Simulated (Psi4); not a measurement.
**H2NNa (SMILES [NH2][Na]) at CEPA(3)/6-31G(d,p) (Cartesian functions)**

What is the energy change on altering one bond length of H2NNa at CEPA(3)/6-31G** (Cartesian functions)? 

The calculation is run with Psi4 1.11.

## Step 1: The molecule

The species is H2NNa (4 atoms), typed as a singlet with charge 0. As SMILES, `[NH2][Na]`. The shape is that of a PBE0-D4/def2-TZVP optimisation.

Bond lengths: N1–Na2 2.077 Å, N1–H3 1.014 Å, N1–H4 1.014 Å. Angles: Na2–N1–H3 126.9°, Na2–N1–H4 126.9°, H3–N1–H4 104.6°.

## Step 2: A single-point energy at CEPA(3)/6-31G(d,p) (Cartesian functions)

Input file h2nna.json:

```json
{
 "schema_name": "qcschema_input",
 "schema_version": 1,
 "molecule": {
  "schema_name": "qcschema_molecule",
  "schema_version": 2,
  "symbols": ["N", "Na", "H", "H"],
  "geometry": [-0.35640235, 0.09883268, -0.12509987, 3.09121399, -0.37756728, 1.68733646, -1.93602441, -0.96224854, 0.10676953, -0.69390743, 1.12703266, -1.70755653],
  "molecular_charge": 0,
  "molecular_multiplicity": 1
 },
 "driver": "energy",
 "model": {
  "method": "cepa(3)",
  "basis": "6-31G**"
 },
 "keywords": {
  "scf_type": "pk",
  "freeze_core": true
 }
}
```

Launch:

```bash
$ psi4 --qcschema h2nna.json -n 1 --memory 1600MB
```

stdout, cut to the lines that bear on the results:

```text
[...]
  Running in c1 symmetry.
[...]
  Nuclear repulsion =   31.404441875116397
[...]
  Multiplicity = 1
[...]
  Nalpha       = 10
  Nbeta        = 10
[...]
    Number of basis functions: 44
[...]
   @RHF iter   1:  -217.24548521360987   -5.43307e-01   1.36399e-02 DIIS/ADIIS
[...]
   @RHF iter  11:  -217.42245209333043   -9.03810e-12   8.47034e-09 DIIS
[...]
    Orbital Energies [Eh]
    ---------------------
    Doubly Occupied:
       1A    -40.452040     2A    -15.401819     3A     -2.772391
       4A     -1.494872     5A     -1.494196     6A     -1.491934
       7A     -0.952593     8A     -0.486472     9A     -0.353818
      10A     -0.247217
[...]
  @RHF Final Energy:  -217.42245209333043
   => Energetics <=
    Nuclear Repulsion Energy =             31.4044418751163974
    One-Electron Energy =                -367.3590834423478100
    Two-Electron Energy =                 118.5321894739009849
    Total Energy =                       -217.4224520933304348
[...]
 Multipole Moments:
 ------------------------------------------------------------------------------------
     Multipole            Electronic (a.u.)      Nuclear  (a.u.)        Total (a.u.)
 ------------------------------------------------------------------------------------
 L = 1.  Multiply by 2.5417464519 to convert [e a0] to [Debye]
 Dipole X            :          5.8602540           -3.6399827            2.2202713
 Dipole Y            :         -0.7181591            0.3590637           -0.3590953
 Dipole Z            :          3.1863267           -2.0792038            1.1071229
 Magnitude           :                                                    2.5068457
[...]
      * SCS-MP2 total energy:                 -217.616069835409
[...]
      * MP2 total energy:                     -217.617941040776
[...]
```

The result, in JSON:

```text
{
 "driver": "energy",
 "model": {
  "method": "cepa(3)",
  "basis": "6-31G**"
 },
 "success": true,
 "return_result": -217.625969923824,
 "properties": {
  "calcinfo_nbasis": 44,
  "calcinfo_nmo": 44,
  "calcinfo_nalpha": 10,
  "calcinfo_nbeta": 10,
  "calcinfo_natom": 4,
  "nuclear_repulsion_energy": 31.404441875116397,
  "return_energy": -217.625969923824,
  "scf_one_electron_energy": -367.3590834423478,
  "scf_two_electron_energy": 118.53218947390098,
  "scf_dipole_moment": [2.220271322436852, -0.3590953466351343, 1.1071229297102816],
  "scf_total_energy": -217.42245209333043,
  "scf_iterations": 11,
  "mp2_same_spin_correlation_energy": -0.04727191714206909,
  "mp2_opposite_spin_correlation_energy": -0.14821703030344147,
  "mp2_singles_energy": 0.0,
  "mp2_doubles_energy": -0.19548894744551054,
  "mp2_correlation_energy": -0.19548894744551054,
  "mp2_total_energy": -217.61794104077595
 }
}
```

Run time: 2.9 s. Hardware: 1 thread of Intel Xeon Platinum 8259CL at 2.50GHz (Skylake/Cascade Lake), shared host; peak memory 0.21 GiB.

## Step 3: The distorted shape

Input file calc.py:

```python
import psi4

psi4.set_memory('1600 MB')
psi4.set_num_threads(1)
psi4.set_output_file('psi4.out', False)

molecule = psi4.geometry("""
0 1
N     -2.76980938     0.43232398    -1.39384498
Na     3.09121399    -0.37756728     1.68733646
H     -4.34943144    -0.62875724    -1.16197559
H     -3.10731446     1.46052397    -2.97630164
units bohr
""")

psi4.set_options({
    'scf_type': 'pk',
    'freeze_core': True,
})

e_tot = psi4.energy('cepa(3)/6-31G**')
print('E =', round(e_tot, 9))
```

Launch:

```bash
$ python calc.py
```

psi4.out, cut to the lines that bear on the results:

```text
[...]
  Running in c1 symmetry.
[...]
  Nuclear repulsion =   21.935003738236023
[...]
  Multiplicity = 1
[...]
  Nalpha       = 10
  Nbeta        = 10
[...]
    Number of basis functions: 44
[...]
   @RHF iter   1:  -217.15444261634138   -5.30052e-01   1.32919e-02 ADIIS/DIIS
[...]
   @RHF iter  16:  -217.33147769785955   -3.75167e-12   5.22097e-09 DIIS
[...]
    Orbital Energies [Eh]
    ---------------------
    Doubly Occupied:
       1A    -40.586023     2A    -15.359050     3A     -2.891851
       4A     -1.614607     5A     -1.614504     6A     -1.612293
       7A     -0.897032     8A     -0.433930     9A     -0.271141
      10A     -0.184022
[...]
  @RHF Final Energy:  -217.33147769785955
   => Energetics <=
    Nuclear Repulsion Energy =             21.9350037382360235
    One-Electron Energy =                -347.6040559828531968
    Two-Electron Energy =                 108.3375745467576081
    Total Energy =                       -217.3314776978595546
[...]
 Multipole Moments:
 ------------------------------------------------------------------------------------
     Multipole            Electronic (a.u.)      Nuclear  (a.u.)        Total (a.u.)
 ------------------------------------------------------------------------------------
 L = 1.  Multiply by 2.5417464519 to convert [e a0] to [Debye]
 Dipole X            :          9.6880391           -5.5394748            4.1485644
 Dipole Y            :         -1.1084552            0.6215408           -0.4869143
 Dipole Z            :          5.3583022           -3.0777802            2.2805220
 Magnitude           :                                                    4.7590390
[...]
      * SCS-MP2 total energy:                 -217.530917586919
[...]
      * MP2 total energy:                     -217.532626592202
[...]
```

Standard output:

```text
E = -217.534846685
```

Wall time 3.3 s (1 thread of Intel Xeon Platinum 8259CL at 2.50GHz (Skylake/Cascade Lake), shared host); peak memory 0.21 GiB.

## Step 4: What came out

Level: CEPA(3)/6-31G** (Cartesian functions), 6 core orbitals frozen.

```
                                                          quantity          value
                                         first shape: total energy  -217.62597 Eh
                  first shape: HOMO energy (Hartree–Fock orbitals)       -6.73 eV
                  first shape: LUMO energy (Hartree–Fock orbitals)        0.01 eV
                first shape: HOMO–LUMO gap (Hartree–Fock orbitals)        6.74 eV
          first shape: correlation energy (6 core orbitals frozen)     -203.5 mEh
                                     distorted shape: total energy  -217.53485 Eh
              distorted shape: HOMO energy (Hartree–Fock orbitals)       -5.01 eV
              distorted shape: LUMO energy (Hartree–Fock orbitals)       -1.01 eV
            distorted shape: HOMO–LUMO gap (Hartree–Fock orbitals)        4.00 eV
      distorted shape: correlation energy (6 core orbitals frozen)     -203.4 mEh
energy change with the N1–Na2 bond stretched from 2.077 to 3.530 Å       2.480 eV
```

In words: One bond (distorted shape) is far stretched, which a spin-restricted single reference describes badly; a broken-symmetry solution may lie lower. With the N1–Na2 bond stretched from 2.077 to 3.530 Å the energy rises by 2.48 eV (239 kJ/mol). The first shape isn't relaxed at this level, so the change isn't measured from a minimum. A restricted reference can't describe the breaking bond well at this length.
